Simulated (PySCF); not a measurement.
PySCF input (M06-2X/def2-TZVPD):

```python
from pyscf import gto, scf, dft

mol = gto.M(
    atom='''
    C     0.00724967   -0.72295051    0.71906962
    C     0.04562440    0.68254748    0.81501059
    C    -0.04432848   -0.81177839   -0.68647340
    C    -0.00734761    0.73271783   -0.72878450
    H     0.01502855   -1.49867503    1.49062995
    H    -0.51892031    1.32167605    1.50036933
    H     0.52058812   -1.48799353   -1.33494466
    H     0.87841978    1.16576513   -1.21872836
    H    -0.90230394    1.21600897   -1.15026007
    ''',
    basis='def2-tzvpd',
    charge=-1,
    spin=0,
    verbose=4,
)

mf = dft.RKS(mol, xc='m062x').density_fit(auxbasis='def2-universal-jkfit')
mf.grids.level = 4
mf.conv_tol = 1e-9
mf.max_cycle = 100
mf.max_memory = 1500
mf.kernel()
if not mf.converged:
    mf = mf.newton()
    mf.kernel(mf.make_rdm1())
mf.analyze()
```

Part of the output, from the last SCF cycle to MO #107 (the remaining orbitals, populations and dipole follow it):

```
Extra cycle  E= -155.299744649789  delta_E= -7.67e-12  |g|= 2.13e-06  |ddm|= 0.000422
converged SCF energy = -155.299744649789
**** SCF Summaries ****
Total Energy =                        -155.299744649789147
Nuclear Repulsion Energy =             105.467114045912751
One-electron Energy =                 -422.938608154212943
Two-electron Energy =                  162.171749458511016
Two-electron Coulomb Energy =          185.809885923773436
DFT Exchange-Correlation Energy =      -23.638136465262424
HOMO-LUMO gap [eV] =                     4.368304947487208
**** MO energy ****
MO #1   energy= -10.3306357289139  occ= 2
MO #2   energy= -10.3254674875212  occ= 2
MO #3   energy= -10.2923794033259  occ= 2
MO #4   energy= -10.2923642781875  occ= 2
MO #5   energy= -0.726931662001096 occ= 2
MO #6   energy= -0.520915381586924 occ= 2
MO #7   energy= -0.481165775010407 occ= 2
MO #8   energy= -0.371502043360078 occ= 2
MO #9   energy= -0.333710460932032 occ= 2
MO #10  energy= -0.288782057992009 occ= 2
MO #11  energy= -0.213008478749664 occ= 2
MO #12  energy= -0.177240198054426 occ= 2
MO #13  energy= -0.154260846986922 occ= 2
MO #14  energy= -0.0993780330020009 occ= 2
MO #15  energy= 0.0122949864169222 occ= 2
MO #16  energy= 0.172827233626842  occ= 0
MO #17  energy= 0.180844898070405  occ= 0
MO #18  energy= 0.189922505914888  occ= 0
MO #19  energy= 0.206434517017463  occ= 0
MO #20  energy= 0.241374817889857  occ= 0
MO #21  energy= 0.255098753598802  occ= 0
MO #22  energy= 0.272265971580393  occ= 0
MO #23  energy= 0.291852322998555  occ= 0
MO #24  energy= 0.292511515799116  occ= 0
MO #25  energy= 0.299502937631347  occ= 0
MO #26  energy= 0.321529148970187  occ= 0
MO #27  energy= 0.326868059533873  occ= 0
MO #28  energy= 0.326960842557129  occ= 0
MO #29  energy= 0.362402333560633  occ= 0
MO #30  energy= 0.3670267047925    occ= 0
MO #31  energy= 0.390496049778888  occ= 0
MO #32  energy= 0.391813586169499  occ= 0
MO #33  energy= 0.396038866667804  occ= 0
MO #34  energy= 0.40077195726252   occ= 0
MO #35  energy= 0.403662046659655  occ= 0
MO #36  energy= 0.414263929100637  occ= 0
MO #37  energy= 0.422361669730633  occ= 0
MO #38  energy= 0.435126225105923  occ= 0
MO #39  energy= 0.450337751654399  occ= 0
MO #40  energy= 0.451395994701189  occ= 0
MO #41  energy= 0.455325210270306  occ= 0
MO #42  energy= 0.47207030608923   occ= 0
MO #43  energy= 0.472873216084541  occ= 0
MO #44  energy= 0.503492690492667  occ= 0
MO #45  energy= 0.508034834317889  occ= 0
MO #46  energy= 0.519143174875906  occ= 0
MO #47  energy= 0.522452956502866  occ= 0
MO #48  energy= 0.525263035368659  occ= 0
MO #49  energy= 0.547395982565108  occ= 0
MO #50  energy= 0.55513682508585   occ= 0
MO #51  energy= 0.556997892663563  occ= 0
MO #52  energy= 0.562840288492745  occ= 0
MO #53  energy= 0.5796314301473    occ= 0
MO #54  energy= 0.599116079810148  occ= 0
MO #55  energy= 0.604033331767444  occ= 0
MO #56  energy= 0.609532769815132  occ= 0
MO #57  energy= 0.629384497520825  occ= 0
MO #58  energy= 0.63015279611754   occ= 0
MO #59  energy= 0.637758926140067  occ= 0
MO #60  energy= 0.638912465755556  occ= 0
MO #61  energy= 0.654375727282604  occ= 0
MO #62  energy= 0.665579877524498  occ= 0
MO #63  energy= 0.684437362487301  occ= 0
MO #64  energy= 0.719743951780125  occ= 0
MO #65  energy= 0.735946983739857  occ= 0
MO #66  energy= 0.737981446051366  occ= 0
MO #67  energy= 0.749679686507202  occ= 0
MO #68  energy= 0.776997932416965  occ= 0
MO #69  energy= 0.808400037748018  occ= 0
MO #70  energy= 0.816222162551724  occ= 0
MO #71  energy= 0.821494277626788  occ= 0
MO #72  energy= 0.832651788666715  occ= 0
MO #73  energy= 0.857778365623998  occ= 0
MO #74  energy= 0.859282284088851  occ= 0
MO #75  energy= 0.861293944635725  occ= 0
MO #76  energy= 0.886729294099567  occ= 0
MO #77  energy= 0.899684815671174  occ= 0
MO #78  energy= 0.912585647946119  occ= 0
MO #79  energy= 0.917191948960363  occ= 0
MO #80  energy= 0.926432501584055  occ= 0
MO #81  energy= 0.943032833944377  occ= 0
MO #82  energy= 0.945734979279376  occ= 0
MO #83  energy= 0.984831073660476  occ= 0
MO #84  energy= 0.998682437043397  occ= 0
MO #85  energy= 1.06022890552615   occ= 0
MO #86  energy= 1.11859040995788   occ= 0
MO #87  energy= 1.12628158440736   occ= 0
MO #88  energy= 1.20442734857215   occ= 0
MO #89  energy= 1.28907722905255   occ= 0
MO #90  energy= 1.29040883944023   occ= 0
MO #91  energy= 1.33345918613287   occ= 0
MO #92  energy= 1.36534914417158   occ= 0
MO #93  energy= 1.37978788266603   occ= 0
MO #94  energy= 1.41997900024885   occ= 0
MO #95  energy= 1.42539463520187   occ= 0
MO #96  energy= 1.45165638326673   occ= 0
MO #97  energy= 1.46859313039999   occ= 0
MO #98  energy= 1.53251757623719   occ= 0
MO #99  energy= 1.54015124844143   occ= 0
MO #100 energy= 1.57061567178537   occ= 0
MO #101 energy= 1.59770740163311   occ= 0
MO #102 energy= 1.61723800496961   occ= 0
MO #103 energy= 1.64368467710198   occ= 0
MO #104 energy= 1.67229315668586   occ= 0
MO #105 energy= 1.79382710532471   occ= 0
MO #106 energy= 1.9223953606428    occ= 0
MO #107 energy= 1.97704158127244   occ= 0
```
